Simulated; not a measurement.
in.yaml

```yaml
crystal:
  periodic: [false, false, false]
  atoms:
    - {symbol: Si, position_ang: [0.043138, 0.080644, 1.167062]}
    - {symbol: P, position_ang: [-0.005619, -0.019775, -0.989255]}
    - {symbol: H, position_ang: [0.014692, -1.466330, 1.192738]}
    - {symbol: H, position_ang: [-0.525213, -1.171266, -1.604627]}
    - {symbol: H, position_ang: [-0.518830, 0.998201, -1.707871]}
basis:
  gaussian: {orbitals: cc-pVDZ}
magnetization: {spin_polarized: true, initial_magnetization: 6}
hamiltonian: {xc: hf}
output: {orbitals: {seedname: orbitals}}
```

```sh
$ dft run in.yaml --threads 1 --pin off --events-out ev --progress --plain --max-ram 2393MiB
```

How does this run end?

Converged. The settings were drawn as a stress test.
```
507 factors; integrals over basis functions are off by at most 1.2e-3 eV
mean field evaluation 1: about -17165.6122 eV, gradient 9.5e0 eV
mean field evaluation 2: about -17165.6264 eV, gradient 9.5e0 eV
mean field evaluation 4: about -17167.2788 eV, gradient 2.0e0 eV
mean field evaluation 8: about -17167.5525 eV, gradient 3.0e-1 eV
mean field evaluation 16: about -17164.4787 eV, gradient 1.2e1 eV
mean field evaluation 32: about -17166.2060 eV, gradient 5.9e0 eV
mean field evaluation 64: about -17165.6594 eV, gradient 6.8e0 eV
mean field evaluation 96: about -17164.4661 eV, gradient 4.9e0 eV
mean field evaluation 128: about -17165.6120 eV, gradient 9.5e0 eV
mean field -17167.56365560 eV, -630.8963277506 hartree, gradient 2.7e-5 eV, S^2 12.015954; 1 other end points of the search recorded, 0 dependent functions left out
reference -17167.56365560 eV, -630.8963277506 hartree; 19, 13 occupied and 32, 38 virtual orbitals, 507 factors
Total energy: -17167.56365560 eV, -630.8963277506 hartree
```

Run time: the calculation behind this (5 atoms in its input) took 1.4 s of wall time on one thread of Arm Neoverse V1. The host was shared with other jobs. The program was a development build.
